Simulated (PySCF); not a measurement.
Choosing a basis for TDDFT

1-chloro-3-methyl-1-butene, C₅H₉Cl.
Atom-mapped SMILES: `[CH3:1][CH:2]([CH3:3])/[CH:4]=[CH:5]/[Cl:6]` (hydrogens: H7, H8, H9 on C1; H10 on C2; H11, H12, H13 on C3; H14 on C4; H15 on C5)

TDDFT with PBE0 (PySCF), vertical singlets, core orbitals frozen in the response, spherical d and f functions. Isolated species at its PBE0-D3(BJ)/def2-SVP geometry (one conformer only).

Problem. Compare 6-31G*, 6-31+G*, def2-SVP, def2-SVPD, aug-cc-pVDZ and def2-TZVP for this molecule.

Solution. 

```csv
basis,functions,diffuse,S1 (eV),S2 (eV),S3 (eV),S4 (eV),S5 (eV),LUMO (eV),α (au)
6-31G*,106,no,6.81,6.99,7.45,8.27,8.45,0.41,64.1
6-31+G*,130,yes,6.38,6.55,6.63,6.84,7.01,-0.02,73.0
def2-SVP,133,no,6.87,7.14,7.20,7.80,8.00,0.23,65.7
def2-SVPD,199,yes,6.55,6.59,6.97,7.15,7.16,-0.08,79.0
aug-cc-pVDZ,223,yes,6.15,6.43,6.45,6.53,6.72,-0.11,80.3
def2-TZVP,246,no,6.60,6.66,7.12,7.36,7.51,0.00,75.5
```

States are compared by their number. Against the largest diffuse basis here (aug-cc-pVDZ, itself not a converged limit), sets without diffuse functions differ by up to 0.72 eV in S1 and 1.72 eV in S5; the smaller diffuse sets differ by up to 0.40 and 0.44 eV. State by state, the largest deviation of a set without diffuse functions is S1 0.72, S2 0.71, S3 1.00, S4 1.75, S5 1.72 eV. The same number needn't mean the same state in each row. Against aug-cc-pVDZ the polarisability deviates by -20% in 6-31G*, -9% in 6-31+G*, -18% in def2-SVP, -2% in def2-SVPD, -6% in def2-TZVP. A single + in a Pople set puts diffuse functions on heavy atoms only.

Wall-clock times with 15 atoms in the input: TDDFT PBE0/6-31G*, 13 s; TDDFT PBE0/def2-SVP, 17 s; TDDFT PBE0/6-31+G*, 18 s; TDDFT PBE0/aug-cc-pVDZ, 40 s; TDDFT PBE0/def2-TZVP, 41 s; TDDFT PBE0/def2-SVPD, 64 s. They ran on one thread (processor not recorded). This isn't a like-for-like benchmark.
